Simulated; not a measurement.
```yaml
crystal:
  periodic: [false, false, false]
  atoms:
    - {symbol: O, position_ang: [-1.270786, -0.659137, -0.987296]}
    - {symbol: C, position_ang: [-0.375543, -0.627096, -0.227663]}
    - {symbol: F, position_ang: [0.130406, -1.694326, 0.361995]}
    - {symbol: C, position_ang: [0.375631, 0.627078, 0.227528]}
    - {symbol: O, position_ang: [1.274330, 0.658488, 0.983102]}
    - {symbol: F, position_ang: [-0.134037, 1.694993, -0.357676]}
basis:
  gaussian: {orbitals: "6-31++G**", point_charges: [{charge: 0.50, position_ang: [4.872, 0.314, 0.358]}]}
hamiltonian: {xc: {name: CCSD(T)}, dispersion: d4}
output: {forces: true}
```

```sh
$ dft run in.yaml --threads 2 --pin off --events-out ev --progress --plain --max-ram 22528MiB --backend cpu
```

**Question.** How does the program answer? (Estimate.)

**Answer.** The calculation gave: The input was rejected before any iteration.
```
Error: YAML parse error: error: line 12 column 19: hamiltonian.xc: no functional is named "CCSD(T)"; the names, which are not case-sensitive, are SVWN5, SPW92, PBE, PBE0, PBEsol, revPBE, revPBE0, RPBE, rPW86-PBE, HSE06, wPBEh, LC-wPBE, HISS, HF, BLYP, B3LYP, B3LYP5, BHLYP, CAM-B3LYP, r2SCAN, r2SCANh, r2SCAN0, r2SCAN50, B97, wB97, wB97X, wB97X-V, B97M-V, wB97M-V, B2PLYP, B2GP-PLYP, PBE0-DH, PBE-QIDH
10 | basis:
11 |   gaussian: {orbitals: "6-31++G**", point_charges: [{charge: 0.50, position_ang: [4…
12 | hamiltonian: {xc: {name: CCSD(T)}, dispersion: d4}
13 | output: {forces: true}
```

HSE06 is defined as in plane-wave codes.
